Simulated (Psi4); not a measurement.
# C3H3F (SMILES C=C[C]F) at USVWN5/aug-cc-pVDZ, part 2 of 2

Psi4 1.11. Earlier steps stand in the parts before.

### 3 The distorted shape: energy and forces at USVWN5/aug-cc-pVDZ

The input, c3h3f.in:

```
memory 1600 MB

molecule {
  0 3
  C     -0.15962895     1.36551043    -0.74877185
  C      0.35052152    -0.48834869     1.01502292
  C     -0.03507710    -2.99367200     0.66498895
  F     -0.93808272    -4.19744644    -1.32712253
  H     -0.92364522     0.90031655    -2.57118593
  H      0.26019639     3.60735489    -0.25157924
  H      1.11708892     0.05152716     2.82948126
  units au
  symmetry c1
}

set {
  basis                aug-cc-pVDZ
  reference            uks
  puream               true
  e_convergence        1e-09
  d_convergence        1e-08
  scf_type             pk
  dft_radial_points    99
  dft_spherical_points 590
  maxiter              200
}

E, wfn = gradient("scf", dft_functional={"name": "SVWN5", "x_functionals": {"LDA_X": {}}, "c_functionals": {"LDA_C_VWN": {}}}, return_wfn=True)
oeprop(wfn, "WIBERG_LOWDIN_INDICES", "LOWDIN_CHARGES", "MULLIKEN_CHARGES")
```

The run is started by

```console
$ psi4 -n 1 c3h3f.in c3h3f.out
```

c3h3f.out:

```text
Psi4 1.11 release

gradient() will perform analytic gradient computation.

   => Loading Basis Set <=

    Name: AUG-CC-PVDZ
    Role: ORBITAL
    Keyword: BASIS

         ---------------------------------------------------------
                                   SCF
                              UKS Reference
                        1 Threads,   1525 MiB Core
         ---------------------------------------------------------

  ==> Geometry <==

    Molecular point group: c1
    Full point group: C1

    Geometry (in Bohr), charge = 0, multiplicity = 3:

       Center              X                  Y                   Z               Mass
    ------------   -----------------  -----------------  -----------------  -----------------
         C            0.107427179534     3.098443443915    -0.506939623802    12.000000000000
         C            0.617577649534     1.244584323915     1.256855146198    12.000000000000
         C            0.231979029534    -1.260738986085     0.906821176198    12.000000000000
         F           -0.671026590466    -2.464513426085    -1.085290303802    18.998403162730
         H           -0.656589090466     2.633249563915    -2.329353703802     1.007825032230
         H            0.527252519534     5.340287903915    -0.009747013802     1.007825032230
         H            1.384145049534     1.784460173915     3.071313486198     1.007825032230

  Running in c1 symmetry.

  Rotational constants: A =      0.83011  B =      0.18783  C =      0.15317 [cm^-1]
  Rotational constants: A =  24886.03103  B =   5631.02823  C =   4591.98727 [MHz]
  Nuclear repulsion =  100.081595624819784

  Charge       = 0
  Multiplicity = 3
  Electrons    = 30
  Nalpha       = 16
  Nbeta        = 14

  ==> Algorithm <==

  SCF Algorithm Type is PK.
  DIIS enabled.
  MOM disabled.
  Fractional occupation disabled.
  Guess Type is SAD.
  Energy threshold   = 1.00e-09
  Density threshold  = 1.00e-08
  Integral threshold = 1.00e-12

  ==> Primary Basis <==

  Basis Set: AUG-CC-PVDZ
    Blend: AUG-CC-PVDZ
    Number of shells: 51
    Number of basis functions: 119
    Number of Cartesian functions: 127
    Spherical Harmonics?: true
    Max angular momentum: 2

  ==> DFT Potential <==

   => LibXC <=

    Version 7.1.2

   => Composite Functional: SVWN5 <=

    Slater exchange
    Vosko, Wilk & Nusair (VWN5)

    Deriv               =              1
    GGA                 =          FALSE
    Meta                =          FALSE

    Exchange Hybrid     =          FALSE
    MP2 Hybrid          =          FALSE

   => Exchange Functionals <=

    1.0000         XC_LDA_X

   => Correlation Functionals <=

    1.0000     XC_LDA_C_VWN

   => LibXC Density Thresholds  <==

    XC_LDA_C_VWN:  1.00E-15
    XC_LDA_X:  1.00E-15

   => Molecular Quadrature <=

    Radial Scheme          =       TREUTLER
    Pruning Scheme         =           NONE
    Nuclear Scheme         =       TREUTLER

    Blocking Scheme        =         OCTREE
    BS radius alpha        =              1
    Pruning alpha          =              1
    Radial Points          =             99
    Spherical Points       =            590
    Total Points           =         393960
    Total Blocks           =           2848
    Max Points             =            256
    Max Functions          =            119
    Weights Tolerance      =       1.00E-15

  ==> Integral Setup <==

  Using in-core PK algorithm.
   Calculation information:
      Number of atoms:                   7
      Number of AO shells:              51
      Number of primitives:            121
      Number of atomic orbitals:       127
      Number of basis functions:       119

      Integral cutoff                 1.00e-12
      Number of threads:                 1

  Performing in-core PK
  Using 50986740 doubles for integral storage.
  We computed 872248 shell quartets total.
  Whereas there are 879801 unique shell quartets.

  ==> DiskJK: Disk-Based J/K Matrices <==

    J tasked:                  Yes
    K tasked:                   No
    wK tasked:                  No
    Memory [MiB]:             1029
    Schwarz Cutoff:          1E-12

  Cached 33.4% of DFT collocation blocks in 0.105 [GiB].

  Minimum eigenvalue in the overlap matrix is 6.0165041369E-05.
  Reciprocal condition number of the overlap matrix is 6.2410556831E-06.
    Using symmetric orthogonalization.

  ==> Pre-Iterations <==

  SCF Guess: Superposition of Atomic Densities via on-the-fly atomic UHF (no occupation information).

   -------------------------
    Irrep   Nso     Nmo
   -------------------------
     A        119     119
   -------------------------
    Total     119     119
   -------------------------

  ==> Iterations <==

                        Total Energy        Delta E     RMS |[F,P]|

   @UKS iter SAD:  -213.60086374274402   -2.13601e+02   0.00000e+00
   @UKS iter   1:  -213.49580482315528    1.05059e-01   8.60289e-03 DIIS/ADIIS
   @UKS iter   2:  -210.25543043778754    3.24037e+00   1.84428e-02 DIIS/ADIIS
   @UKS iter   3:  -213.95627886270901   -3.70085e+00   3.76796e-03 DIIS/ADIIS
   @UKS iter   4:  -213.95407118361342    2.20768e-03   4.08993e-03 DIIS/ADIIS
   @UKS iter   5:  -214.09465037286066   -1.40579e-01   9.86043e-04 DIIS/ADIIS
   @UKS iter   6:  -214.09921763439246   -4.56726e-03   4.24431e-04 DIIS/ADIIS
   @UKS iter   7:  -214.10027716824294   -1.05953e-03   8.80156e-05 DIIS
   @UKS iter   8:  -214.10031654737492   -3.93791e-05   4.86628e-05 DIIS
   @UKS iter   9:  -214.10033320741366   -1.66600e-05   1.13675e-05 DIIS
   @UKS iter  10:  -214.10033436084271   -1.15343e-06   2.44844e-06 DIIS
   @UKS iter  11:  -214.10033441997794   -5.91352e-08   4.43904e-07 DIIS
   @UKS iter  12:  -214.10033442192258   -1.94464e-09   1.36821e-07 DIIS
   @UKS iter  13:  -214.10033442212261   -2.00032e-10   1.86566e-08 DIIS
   @UKS iter  14:  -214.10033442212671   -4.09273e-12   7.80098e-09 DIIS
  Energy and wave function converged.

  ==> Post-Iterations <==

   Electrons on quadrature grid:
      Nalpha   =   16.0000002800 ; deviation = 2.800e-07
      Nbeta    =   14.0000002440 ; deviation = 2.440e-07
      Ntotal   =   30.0000005240 ; deviation = 5.240e-07

   @Spin Contamination Metric:   1.038413726E-02
   @S^2 Expected:                2.000000000E+00
   @S^2 Observed:                2.010384137E+00
   @S   Expected:                1.000000000E+00
   @S   Observed:                1.000000000E+00

    Orbital Energies [Eh]
    ---------------------

    Alpha Occupied:

       1A    -24.177579     2A     -9.903492     3A     -9.814762
       4A     -9.814114     5A     -1.177069     6A     -0.748746
       7A     -0.624466     8A     -0.559149     9A     -0.482884
      10A     -0.457399    11A     -0.443761    12A     -0.399091
      13A     -0.343628    14A     -0.303873    15A     -0.236299
      16A     -0.176752

    Alpha Virtual:

      17A     -0.024853    18A     -0.014034    19A      0.006117
      20A      0.012579    21A      0.038780    22A      0.043979
      23A      0.045349    24A      0.071179    25A      0.078717
[... 30 lines of this table left out ...]
     116A      4.361410   117A      4.417503   118A      4.449667
     119A      4.524470

    Beta Occupied:

       1A    -24.171166     2A     -9.879796     3A     -9.814427
       4A     -9.805351     5A     -1.163370     6A     -0.731329
       7A     -0.598717     8A     -0.543881     9A     -0.469021
      10A     -0.439044    11A     -0.422277    12A     -0.389601
      13A     -0.334582    14A     -0.283573

    Beta Virtual:

      15A     -0.155205    16A     -0.126938    17A     -0.019919
      18A      0.008168    19A      0.011177    20A      0.018533
      21A      0.044708    22A      0.049618    23A      0.052316
[... 31 lines of this table left out ...]
     117A      4.426901   118A      4.461578   119A      4.534056

    Final Occupation by Irrep:
              A
    DOCC [    14 ]
    SOCC [     2 ]
    NA   [    16 ]
    NB   [    14 ]

  @UKS Final Energy:  -214.10033442212671

   => Energetics <=

    Nuclear Repulsion Energy =            100.0815956248197836
    One-Electron Energy =                -491.9481634283339417
    Two-Electron Energy =                 203.6955711811917524
    DFT Exchange-Correlation Energy =     -25.9293377998042978
    Empirical Dispersion Energy =           0.0000000000000000
    VV10 Nonlocal Energy =                  0.0000000000000000
    Total Energy =                       -214.1003344221267071

  UHF NO Occupations:
  HONO-2 :   14  A 1.9960570
  HONO-1 :   15  A 1.0000000
  HONO-0 :   16  A 1.0000000
  LUNO+0 :   17  A 0.0039430
  LUNO+1 :   18  A 0.0003977
  LUNO+2 :   19  A 0.0002529
  LUNO+3 :   20  A 0.0002073

Computation Completed

Properties will be evaluated at   0.000000,   0.000000,   0.000000 [a0]

Properties computed using the SCF density matrix

 Multipole Moments:

 ------------------------------------------------------------------------------------
     Multipole            Electronic (a.u.)      Nuclear  (a.u.)        Total (a.u.)
 ------------------------------------------------------------------------------------

 L = 1.  Multiply by 2.5417464519 to convert [e a0] to [Debye]
 Dipole X            :         -0.8796637            0.9574723            0.0778086
 Dipole Y            :         -5.7128068            6.0711095            0.3583027
 Dipole Z            :         -0.7976545            0.9050202            0.1073657
 Magnitude           :                                                    0.3820503

 ------------------------------------------------------------------------------------

	total time  =         43 seconds =       0.72 minutes

         ------------------------------------------------------------
                                   SCF GRAD
         ------------------------------------------------------------

  ==> Geometry <==

    Molecular point group: c1
    Full point group: C1

    Geometry (in Bohr), charge = 0, multiplicity = 3:

       Center              X                  Y                   Z               Mass
    ------------   -----------------  -----------------  -----------------  -----------------
         C            0.107427179534     3.098443443915    -0.506939623802    12.000000000000
         C            0.617577649534     1.244584323915     1.256855146198    12.000000000000
         C            0.231979029534    -1.260738986085     0.906821176198    12.000000000000
         F           -0.671026590466    -2.464513426085    -1.085290303802    18.998403162730
         H           -0.656589090466     2.633249563915    -2.329353703802     1.007825032230
         H            0.527252519534     5.340287903915    -0.009747013802     1.007825032230
         H            1.384145049534     1.784460173915     3.071313486198     1.007825032230

  Nuclear repulsion =  100.081595624819784

  ==> Basis Set <==

  Basis Set: AUG-CC-PVDZ
    Blend: AUG-CC-PVDZ
    Number of shells: 51
    Number of basis functions: 119
    Number of Cartesian functions: 127
    Spherical Harmonics?: true
    Max angular momentum: 2

  ==> DirectJKGrad: Integral-Direct SCF Gradients <==

    Gradient:                    1
    J tasked:                  Yes
    K tasked:                   No
    wK tasked:                  No
    Integrals threads:           1
    Schwarz Cutoff:          1E-12

  ==> DFT Potential <==

   => LibXC <=

    Version 7.1.2

   => Composite Functional: SVWN5 <=

    Slater exchange
    Vosko, Wilk & Nusair (VWN5)

    Deriv               =              1
    GGA                 =          FALSE
    Meta                =          FALSE

    Exchange Hybrid     =          FALSE
    MP2 Hybrid          =          FALSE

   => Exchange Functionals <=

    1.0000         XC_LDA_X

   => Correlation Functionals <=

    1.0000     XC_LDA_C_VWN

   => LibXC Density Thresholds  <==

    XC_LDA_C_VWN:  1.00E-15
    XC_LDA_X:  1.00E-15

   => Molecular Quadrature <=

    Radial Scheme          =       TREUTLER
    Pruning Scheme         =           NONE
    Nuclear Scheme         =       TREUTLER

    Blocking Scheme        =         OCTREE
    BS radius alpha        =              1
    Pruning alpha          =              1
    Radial Points          =             99
    Spherical Points       =            590
    Total Points           =         393960
    Total Blocks           =           2848
    Max Points             =            256
    Max Functions          =            119
    Weights Tolerance      =       1.00E-15

  -Total Gradient:
     Atom            X                  Y                   Z
    ------   -----------------  -----------------  -----------------
       1       -0.015928676767    -0.062231492554    -0.024641808004
       2        0.002506525436    -0.014190451220     0.009939642412
       3        0.004195812881     0.025226092798     0.004221852598
       4       -0.002995402055    -0.007850634955    -0.005603501770
       5        0.006844610195     0.001736378045     0.016982994038
       6        0.011145380287     0.059200376724     0.013219628894
       7       -0.005771491860    -0.001905856055    -0.014123088729

	total time  =         16 seconds =       0.27 minutes

Properties will be evaluated at   0.000000,   0.000000,   0.000000 [a0]
OEProp: No title given, name of density matrix used for the following properties is 'SCF alpha density'
  Mulliken Charges: (a.u.)
   Center  Symbol    Alpha    Beta     Spin     Total
       1     C     3.22211  2.55524  0.66687  0.22266
       2     C     2.25210  2.41433 -0.16223  1.33357
       3     C     3.74619  2.31517  1.43102 -0.06137
       4     F     4.70371  4.60202  0.10169 -0.30573
       5     H     0.76141  0.78204 -0.02063 -0.54346
       6     H     0.56737  0.59004 -0.02267 -0.15741
       7     H     0.74711  0.74116  0.00595 -0.48827

   Total alpha = 16.00000, Total beta = 14.00000, Total charge = -0.00000

  Lowdin Charges: (a.u.)
   Center  Symbol    Alpha    Beta     Spin     Total
       1     C     3.15446  2.72518  0.42928  0.12036
       2     C     3.22670  2.99642  0.23028 -0.22312
       3     C     3.53347  2.47883  1.05464 -0.01230
       4     F     4.54306  4.32547  0.21760  0.13147
       5     H     0.54940  0.51255  0.03685 -0.06195
       6     H     0.48915  0.45939  0.02975  0.05146
       7     H     0.50376  0.50215  0.00160 -0.00591

  Total alpha = 16.00000, Total beta = 14.00000, Total charge = -0.00000

  Wiberg Bond Indices using Orthogonal Lowdin Orbitals:

  Total Bond Index:
  Irrep: 1 Size: 7 x 7

                 1                   2                   3                   4                   5

    1     0.00000000000000     1.81669378017778     0.53158131074598     0.08554865294312     0.96953135062257
    2     1.81669378017778     0.00000000000000     1.87619949843627     0.32747474613753     0.27463251604304
    3     0.53158131074598     1.87619949843627     0.00000000000000     2.10318200912765     0.06374484641016
    4     0.08554865294312     0.32747474613753     2.10318200912765     0.00000000000000     0.02277618242382
    5     0.96953135062257     0.27463251604304     0.06374484641016     0.02277618242382     0.00000000000000
    6     0.86729949635115     0.23945555600949     0.04051714162531     0.00648293992948     0.15202665684690
    7     0.24723481808153     0.85394267939608     0.27624702131003     0.02758541958674     0.02020394655662

                 6                   7

    1     0.86729949635115     0.24723481808153
    2     0.23945555600949     0.85394267939608
    3     0.04051714162531     0.27624702131003
    4     0.00648293992948     0.02758541958674
    5     0.15202665684690     0.02020394655662
    6     0.00000000000000     0.02683507325529
    7     0.02683507325529     0.00000000000000

  Alpha Contribution:
  Irrep: 1 Size: 7 x 7

                 1                   2                   3                   4                   5

    1     0.00000000000000     0.95585528340695     0.27066321125297     0.04131785073052     0.51699967065064
    2     0.95585528340695     0.00000000000000     1.11463927270968     0.16301915176702     0.14089706693919
    3     0.27066321125297     1.11463927270968     0.00000000000000     1.05610139451387     0.03100524832843
    4     0.04131785073052     0.16301915176702     1.05610139451387     0.00000000000000     0.01268957269073
    5     0.51699967065064     0.14089706693919     0.03100524832843     0.01268957269073     0.00000000000000
    6     0.46165038441000     0.11987843117403     0.02142672745180     0.00273368111435     0.07845486793648
    7     0.12081331025386     0.42267580367753     0.14539841859364     0.01480514611595     0.00974878534578

                 6                   7

    1     0.46165038441000     0.12081331025386
    2     0.11987843117403     0.42267580367753
    3     0.02142672745180     0.14539841859364
    4     0.00273368111435     0.01480514611595
    5     0.07845486793648     0.00974878534578
    6     0.00000000000000     0.01282295161323
    7     0.01282295161323     0.00000000000000

  Beta Contribution:
  Irrep: 1 Size: 7 x 7

                 1                   2                   3                   4                   5

    1     0.00000000000000     0.86083849677083     0.26091809949301     0.04423080221259     0.45253167997194
    2     0.86083849677083     0.00000000000000     0.76156022572659     0.16445559437051     0.13373544910385
    3     0.26091809949301     0.76156022572659     0.00000000000000     1.04708061461378     0.03273959808173
    4     0.04423080221259     0.16445559437051     1.04708061461378     0.00000000000000     0.01008660973309
    5     0.45253167997194     0.13373544910385     0.03273959808173     0.01008660973309     0.00000000000000
    6     0.40564911194116     0.11957712483546     0.01909041417351     0.00374925881512     0.07357178891042
    7     0.12642150782767     0.43126687571855     0.13084860271640     0.01278027347079     0.01045516121085

                 6                   7

    1     0.40564911194116     0.12642150782767
    2     0.11957712483546     0.43126687571855
    3     0.01909041417351     0.13084860271640
    4     0.00374925881512     0.01278027347079
    5     0.07357178891042     0.01045516121085
    6     0.00000000000000     0.01401212164206
    7     0.01401212164206     0.00000000000000

  Atomic Valences:

 #  #
 Irrep: 1
      1:    4.517889408922124
      2:    5.388398776200181
      3:    4.891471827655404
      4:    2.573049950148328
      5:    1.502915498903112
      6:    1.332616864017623
      7:    1.452048958186287

    Psi4 run time: 0:00:59.42
```

It took 61 s on 1 thread of Intel Xeon Platinum 8259CL at 2.50GHz (Skylake/Cascade Lake), shared host; peak memory 0.74 GiB.

### 4 Summary of results

What follows sums up all 2 parts.

At USVWN5/aug-cc-pVDZ:

| quantity | value |
| --- | --- |
| first shape: total energy | -214.10900 Eh |
| first shape: dipole moment | 1.00 D |
| first shape: HOMO energy (highest over α and β) | -4.81 eV |
| first shape: LUMO energy (lowest over α and β) | -4.20 eV |
| first shape: ⟨S²⟩ | 2.010 |
| distorted shape: total energy | -214.10033 Eh |
| distorted shape: dipole moment | 0.97 D |
| distorted shape: HOMO energy (highest over α and β) | -4.81 eV |
| distorted shape: LUMO energy (lowest over α and β) | -4.22 eV |
| distorted shape: ⟨S²⟩ | 2.010 |
| distorted shape: largest force on an atom | 3.538 eV/Å |
| energy change with the C1–H6 bond stretched from 1.074 to 1.235 Å | 0.236 eV |

In words: With the C1–H6 bond stretched from 1.074 to 1.235 Å the energy rises by 0.24 eV (22.8 kJ/mol). The first shape isn't relaxed at this level, so the change isn't measured from a minimum. Mulliken charges (distorted shape) run from -0.54 on H5 to +1.33 on C2; in a basis this large or diffuse they mean little.
